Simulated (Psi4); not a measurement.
# M06-2X/cc-pVDZ run of C3H7F (SMILES CC(C)F)

Aim: the energy change on altering one bond length of C3H7F at M06-2X/cc-pVDZ, from 2 runs. 

Program for the calculation: Psi4 1.11.

2 further runs of the same task are left out: 2 set aside as unsound or not needed.

## 1. The structure to begin with

The species is C3H7F (11 atoms), meant as a singlet with charge 0. As SMILES, `CC(C)F`. Geometry: relaxed at PBE0-D4/def2-TZVP.

Bond lengths: C1–C2 1.508 Å, C2–C3 1.508 Å, C2–F4 1.396 Å, C1–H5 1.091 Å, C1–H6 1.092 Å, C1–H7 1.092 Å, C2–H8 1.096 Å, C3–H9 1.092 Å, C3–H10 1.091 Å, C3–H11 1.092 Å. Some angles: C1–C2–C3 113.9°, C1–C2–F4 108.3°, C3–C2–F4 108.3°, C1–C2–H8 110.1°, C3–C2–H8 110.1°, F4–C2–H8 105.9°, C2–C1–H5 110.6°, C2–C1–H6 110.3°, C2–C1–H7 110.4°, C2–C3–H9 110.4°.

## 2. Energy and gradient at M06-2X/cc-pVDZ

Contents of c3h7f.xyz:

```xyz
11
C3H7F
C     -0.234500     1.045100    -0.703000
C     -0.479600    -0.306600    -0.081300
C      0.626400    -0.766200     0.834700
F     -0.614100    -1.242400    -1.108400
H     -1.041900     1.303400    -1.390000
H     -0.180600     1.814100     0.071000
H      0.707700     1.043900    -1.256000
H     -1.436600    -0.307200     0.453700
H      1.578500    -0.788700     0.299400
H      0.417300    -1.766700     1.216600
H      0.722800    -0.085600     1.683800
```

Contents of run_ase.py:

```python
import numpy as np
from ase.calculators.psi4 import Psi4
from ase.io import read

atoms = read('c3h7f.xyz')
calc = Psi4(atoms=atoms, method='m06-2x', basis='cc-pVDZ', memory='1600MB', num_threads=1, charge=0, multiplicity=1, label='psi4-calc', reference='rks')
calc.psi4.set_options({'puream': True, 'e_convergence': 1e-09, 'd_convergence': 1e-08, 'scf_type': 'pk', 'dft_radial_points': 99, 'dft_spherical_points': 590})
atoms.calc = calc

forces = atoms.get_forces()
print(f'energy: {atoms.get_potential_energy():.6f} eV')
print('forces / eV A^-1')
print(np.round(forces, 5))
```

The run is started by

```bash
$ python run_ase.py
```

psi4-calc.dat:

```text
[...]
  Running in c1 symmetry.
[...]
  Nuclear repulsion =  133.058599214639941
[...]
  Multiplicity = 1
[...]
  Nalpha       = 17
  Nbeta        = 17
[...]
    Number of basis functions: 91
[...]
   @RKS iter   1:  -218.08421647474430   -3.15501e-01   6.81414e-03 ADIIS/DIIS
[...]
   @RKS iter  10:  -218.28685463095451   -2.14015e-11   6.76666e-09 DIIS
[...]
    Orbital Energies [Eh]
    ---------------------
    Doubly Occupied:
       1A    -25.217272     2A    -10.616462     3A    -10.541533
       4A    -10.541509     5A     -1.314238     6A     -0.887041
       7A     -0.789799     8A     -0.680537     9A     -0.579987
      10A     -0.539185    11A     -0.535709    12A     -0.473787
      13A     -0.458487    14A     -0.452928    15A     -0.438193
      16A     -0.390970    17A     -0.385132
[...]
  @RKS Final Energy:  -218.28685463095451
   => Energetics <=
    Nuclear Repulsion Energy =            133.0585992146399406
    One-Electron Energy =                -561.3817026332629894
    Two-Electron Energy =                 224.1447698893360325
    DFT Exchange-Correlation Energy =     -14.1085211016674776
    Empirical Dispersion Energy =           0.0000000000000000
    VV10 Nonlocal Energy =                  0.0000000000000000
    Total Energy =                       -218.2868546309545081
[...]
 Multipole Moments:
 ------------------------------------------------------------------------------------
     Multipole            Electronic (a.u.)      Nuclear  (a.u.)        Total (a.u.)
 ------------------------------------------------------------------------------------
 L = 1.  Multiply by 2.5417464519 to convert [e a0] to [Debye]
 Dipole X            :         -2.2693450            2.3802645            0.1109195
 Dipole Y            :         -3.8796973            4.3660588            0.4863615
 Dipole Z            :         -3.2994028            3.8102795            0.5108766
 Magnitude           :                                                    0.7140347
[...]
  -Total Gradient:
     Atom            X                  Y                   Z
    ------   -----------------  -----------------  -----------------
       1        0.000229767370     0.000434290860    -0.001238868875
       2        0.000841609306     0.003283124626     0.003455513046
       3        0.000868279682    -0.000991923089    -0.000066382902
       4       -0.000969103264    -0.000478569437    -0.000036918962
       5        0.003561736505    -0.000653313172     0.003175364075
       6       -0.000334671606    -0.003374571462    -0.003391851602
       7       -0.004270815775     0.000505627433     0.002627899786
       8        0.003542441075    -0.000439443833    -0.002507353765
       9       -0.004124345836     0.000191111092     0.002899703683
      10        0.001104537488     0.004524090396    -0.001237113241
      11       -0.000483586458    -0.002995315144    -0.003655237825
[...]
```

The script printed:

```text
energy: -5939.887865 eV
forces / eV A^-1
[[-0.01182 -0.02233  0.06371]
 [-0.04328 -0.16883 -0.17769]
 [-0.04465  0.05101  0.00341]
 [ 0.04983  0.02461  0.0019 ]
 [-0.18315  0.03359 -0.16328]
 [ 0.01721  0.17353  0.17442]
 [ 0.21961 -0.026   -0.13513]
 [-0.18216  0.0226   0.12893]
 [ 0.21208 -0.00983 -0.14911]
 [-0.0568  -0.23264  0.06361]
 [ 0.02487  0.15403  0.18796]]
```

Wall time 38 s (1 thread of Intel Xeon 6975P-C (Granite Rapids), shared host); peak memory 1 GiB.

## 3. The distorted shape: a single-point energy at M06-2X/cc-pVDZ

Contents of input.json:

```json
{
  "schema_name": "qcschema_input",
  "schema_version": 1,
  "molecule": {
    "schema_name": "qcschema_molecule",
    "schema_version": 2,
    "symbols": ["C", "C", "C", "F", "H", "H", "H", "H", "H", "H", "H"],
    "geometry": [-0.71026112, 1.97529292, -1.17169823, -1.173433, -0.57904988, 0.0031445, 0.9166041, -1.44756801, 1.73413363, -1.42760116, -2.34745559, -1.9377932, -2.236026, 2.46340918, -2.46994008, -0.60840488, 3.42849231, 0.29094979, 1.33735918, 1.9726851, -2.37349601, -2.9819009, -0.58018371, 1.01414798, 2.71581234, -1.49008684, 0.72256324, 0.52146237, -3.33823899, 2.45582004, 1.0987737, -0.16142041, 3.33870009],
    "molecular_charge": 0,
    "molecular_multiplicity": 1,
    "fix_symmetry": "c1",
    "fix_com": true,
    "fix_orientation": true
  },
  "driver": "energy",
  "model": {
    "method": "m06-2x",
    "basis": "cc-pVDZ"
  },
  "keywords": {
    "reference": "rks",
    "puream": true,
    "e_convergence": 1e-09,
    "d_convergence": 1e-08,
    "scf_type": "pk",
    "dft_radial_points": 99,
    "dft_spherical_points": 590,
    "scf_properties": ["QUADRUPOLE", "WIBERG_LOWDIN_INDICES", "MULLIKEN_CHARGES"]
  }
}
```

The run is started by

```bash
$ psi4 --qcschema input.json -n 1 --memory 1600MB
```

stdout:

```text
[...]
  Running in c1 symmetry.
[...]
  Nuclear repulsion =  132.459215818418869
[...]
  Multiplicity = 1
[...]
  Nalpha       = 17
  Nbeta        = 17
[...]
    Number of basis functions: 91
[...]
   @RKS iter   1:  -218.07473058897992   -3.69658e-01   6.71807e-03 DIIS/ADIIS
[...]
   @RKS iter  11:  -218.27552710407258   -2.55795e-12   5.95594e-09 DIIS
[...]
    Orbital Energies [Eh]
    ---------------------
    Doubly Occupied:
       1A    -25.217773     2A    -10.618309     3A    -10.556511
       4A    -10.541824     5A     -1.314718     6A     -0.885529
       7A     -0.785169     8A     -0.676852     9A     -0.579310
      10A     -0.539873    11A     -0.535082    12A     -0.473054
      13A     -0.454876    14A     -0.439926    15A     -0.437032
      16A     -0.392039    17A     -0.382648
[...]
  @RKS Final Energy:  -218.27552710407258
   => Energetics <=
    Nuclear Repulsion Energy =            132.4592158184188690
    One-Electron Energy =                -560.2053970160784502
    Two-Electron Energy =                 223.5555008135793287
    DFT Exchange-Correlation Energy =     -14.0848467199923544
    Empirical Dispersion Energy =           0.0000000000000000
    VV10 Nonlocal Energy =                  0.0000000000000000
    Total Energy =                       -218.2755271040725802
[...]
 Multipole Moments:
 ------------------------------------------------------------------------------------
     Multipole            Electronic (a.u.)      Nuclear  (a.u.)        Total (a.u.)
 ------------------------------------------------------------------------------------
 L = 1.  Multiply by 2.5417464519 to convert [e a0] to [Debye]
 Dipole X            :         18.8787267          -18.8038747            0.0748519
 Dipole Y            :         19.6170981          -19.1403935            0.4767046
 Dipole Z            :         11.6034398          -11.0679144            0.5355254
 Magnitude           :                                                    0.7208589
 L = 2.  Multiply by 1.3450342976 to convert [e a0^2] to [Debye ang]
 Quadrupole XX       :        -78.1756919           59.5769739          -18.5987179
 Quadrupole XY       :         -9.5945528            8.6681608           -0.9263920
[...]
  Mulliken Charges: (a.u.)
   Center  Symbol    Alpha    Beta     Spin     Total
       1     C     3.05196  3.05196  0.00000 -0.10392
       2     C     2.94643  2.94643  0.00000  0.10715
       3     C     3.02713  3.02713  0.00000 -0.05425
       4     F     4.63363  4.63363  0.00000 -0.26725
       5     H     0.47212  0.47212  0.00000  0.05576
       6     H     0.47779  0.47779  0.00000  0.04443
       7     H     0.46812  0.46812  0.00000  0.06376
       8     H     0.49015  0.49015  0.00000  0.01969
       9     H     0.47689  0.47689  0.00000  0.04623
      10     H     0.47492  0.47492  0.00000  0.05016
      11     H     0.48088  0.48088  0.00000  0.03825
[...]
```

The result, in JSON:

```text
{
 "driver": "energy",
 "model": {
  "method": "m06-2x",
  "basis": "cc-pVDZ"
 },
 "success": true,
 "return_result": -218.27552710407258,
 "properties": {
  "calcinfo_nbasis": 91,
  "calcinfo_nmo": 91,
  "calcinfo_nalpha": 17,
  "calcinfo_nbeta": 17,
  "calcinfo_natom": 11,
  "nuclear_repulsion_energy": 132.45921581841887,
  "return_energy": -218.27552710407258,
  "scf_one_electron_energy": -560.2053970160785,
  "scf_two_electron_energy": 223.55550081357933,
  "scf_xc_energy": -14.084846719992354,
  "scf_dipole_moment": [0.0748519149153033, 0.47670463697258825, 0.5355254247941978],
  "scf_total_energy": -218.27552710407258,
  "scf_iterations": 11
 }
}
```

Wall time 34 s (1 thread of Intel Xeon 6975P-C (Granite Rapids), shared host); peak memory 1 GiB.

## 4. Summary of results

Level: M06-2X/cc-pVDZ.

| quantity | value |
| --- | --- |
| first shape: total energy | -218.28685 Eh |
| first shape: dipole moment | 1.81 D |
| first shape: HOMO energy | -10.48 eV |
| first shape: LUMO energy | 2.74 eV |
| first shape: HOMO–LUMO gap | 13.22 eV |
| first shape: largest force on an atom | 0.259 eV/Å |
| distorted shape: total energy | -218.27553 Eh |
| distorted shape: dipole moment | 1.83 D |
| distorted shape: HOMO energy | -10.41 eV |
| distorted shape: LUMO energy | 2.66 eV |
| distorted shape: HOMO–LUMO gap | 13.08 eV |
| energy change with the C1–H7 bond stretched from 1.092 to 1.256 Å | 0.308 eV |

**Reading.** With the C1–H7 bond stretched from 1.092 to 1.256 Å the energy rises by 0.31 eV (29.7 kJ/mol). The first shape isn't relaxed at this level, so the change isn't measured from a minimum. The largest force (first shape) is 0.26 eV/Å: the shape isn't a stationary point for this species at this level. Mulliken charges (distorted shape) run from -0.27 on F4 to +0.11 on C2; they depend strongly on the basis.
